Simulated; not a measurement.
C4H5ClO can be A, `C=C(Cl)C(C)=O`, or B, `OC1=C(CCl)C1`.

Gas-phase electronic energies from the program, PBE0-D4/def2-TZVP geometries. CCSD(T)/CBS is the MP2 limit (def2-TZVPP, def2-QZVPP) plus CCSD(T) − MP2 in def2-TZVPP, frozen cores. Functionals use def2-TZVPP. B3LYP here is the variant with VWN-RPA as its local correlation; programs differ in this. Each species was taken in one conformer, which may not be the lowest.

(1) Which is lower in electronic energy at CCSD(T)/CBS, and by how much? (An estimate is asked.)

(2) Give E(B) − E(A) in kJ/mol with PBE-D4, PBE0-D4, B3LYP, ωB97M-V, HF/def2-TZVPP, B3LYP-D4, B2PLYP. (Estimate.)

Largest T1 diagnostic: 0.013.

## Answers

(1) Computed: A, by 187.7 kJ/mol.

(2) Computed: PBE-D4 170.9, PBE0-D4 167.9, B3LYP 185.4, ωB97M-V 182.5, HF/def2-TZVPP 200.0, B3LYP-D4 190.0, B2PLYP 188.2. None reverses the order clearly.

The D4 term adds +4.5 kJ/mol with B3LYP and +2.2 kJ/mol with PBE0; it sums over pairs of atoms, weighted by their polarisabilities, and B3LYP, whose exchange is more repulsive, gets the larger term. In def2-TZVPP, CCSD(T) changes the Hartree–Fock value by −9.6 kJ/mol (the triples alone add +2.2 kJ/mol) and MP2 changes it by −20.3 kJ/mol.

Wall-clock times of runs on species here (11 atoms): PBE-D4/def2-TZVPP single point (2 runs), 2.5 to 2.7 s each; CCSD(T)/def2-TZVPP single point (2 runs), 3.9 to 4.3 min each. They ran on 4 threads of Arm Neoverse V1 or Arm Neoverse V2. The hosts were shared, so the times are rough. The program was a development build.
